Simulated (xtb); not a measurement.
C2H4O2, SMILES CC(=O)O. All values are semi-empirical tight-binding results from xtb (GFN2-xTB unless named), good for trends rather than for accurate numbers. Geometry optimised at GFN2-xTB. Other conformers were not sampled.

Problem. Estimate the properties. (Estimate from the structure and the level; the computed values follow.)

Solution. 
```json
{
  "point_group_as_xtb_finds_it": "Cs",
  "orbital_gap": "5.21 eV",
  "dipole_moment": "2.03 D",
  "zero_point_energy": "37.4 kcal/mol",
  "G − E(el) at 298.15 K (modified RRHO)": "20.3 kcal/mol",
  "static polarisability (D4 model)": "34.6 bohr³",
  "solvation energy, GFN2-xTB/ALPB(water)": "-7.3 kcal/mol",
  "solvation energy, GFN2-xTB/ALPB(hexane)": "-3.2 kcal/mol"
}
```

Problem. Give the IR lines (harmonic; lines under 4 % of the strongest left out, lines within 3 cm⁻¹ merged). (The exact figures need the calculation; the answer reports its results.)

Solution. ν (cm⁻¹): 565 (w), 658 (m), 984 (w), 1009 (w), 1159 (m), 1245 (m), 1368 (w), 1440 (w), 1803 (vs), 3454 (w) (against the strongest line: vs over 80 %, s over 45 %, m over 15 %, w over 4 %, vw less)
